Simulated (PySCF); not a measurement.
# Complexes of hydrogen cyanide

Gas-phase complexes of hydrogen cyanide, each in one structure from a short search with a few starts, optimised by PBE0-D3(BJ)/def2-SVPD or PBE0-D3(BJ)/def2-TZVPD; other ways of binding may lie lower. Energies in kcal/mol, CCSD(T) at its estimated basis limit, counterpoise-corrected (PySCF): interaction is complex less parts frozen as they stand in it. Contacts are written partner···hydrogen cyanide; electrostatic, Pauli and orbital are terms of the uncorrected MP2 energy, whose rest is dispersion or correlation. The CCSD(T) estimate is Hartree-Fock/aug-cc-pVQZ, plus the MP2 correlation part extrapolated as X⁻³ from aug-cc-pVTZ and aug-cc-pVQZ, plus CCSD(T) less MP2 in aug-cc-pVDZ; noble-gas cores are frozen. It isn't the exact limit.

2 other partners are left out, for which the search missed the form known or expected to bind best.

Frequency runs check only 3 of the 7 structures; these show no clear imaginary mode. 2 further partners within 0.25 kcal/mol of a listed one are not ranked.

Question: Order these partners of hydrogen cyanide by interaction energy, strongest first: hydrogen cyanide, fluorosilane, formic acid, acetylene, ammonia, hydrogen fluoride, water.

Answer: hydrogen fluoride (-7.6), ammonia (-6.5), formic acid (-6.2), water (-5.1), hydrogen cyanide (-4.7), fluorosilane (-3.2), acetylene (-2.4).
| partner | contact | distance (Å) | interaction | electrostatic | Pauli | orbital |
| --- | --- | --- | --- | --- | --- | --- |
| hydrogen fluoride | H···N | 1.80 | -7.6 | -11.7 | 10.8 | -5.2 |
| ammonia | N···H | 2.05 | -6.5 | -12.2 | 11.0 | -4.3 |
| formic acid | H···N | 1.85 | -6.2 | -10.3 | 11.7 | -5.1 |
| water | O···H | 2.02 | -5.1 | -8.3 | 5.9 | -2.3 |
| hydrogen cyanide | N···H | 2.19 | -4.7 | -6.7 | 4.4 | -1.8 |
| fluorosilane | F···H | 2.10 | -3.2 | -4.4 | 2.5 | -1.0 |
| acetylene | C···H | 2.56 | -2.4 | -3.8 | 3.8 | -1.4 |

Time and hardware: 12 timed runs behind this (inputs of 5 to 8 atoms) needed 49 s to 5.9 min of wall time each (median 3.5 min), on one thread of various Arm Neoverse and Intel Xeon processors. The hosts were shared, so the times are rough.
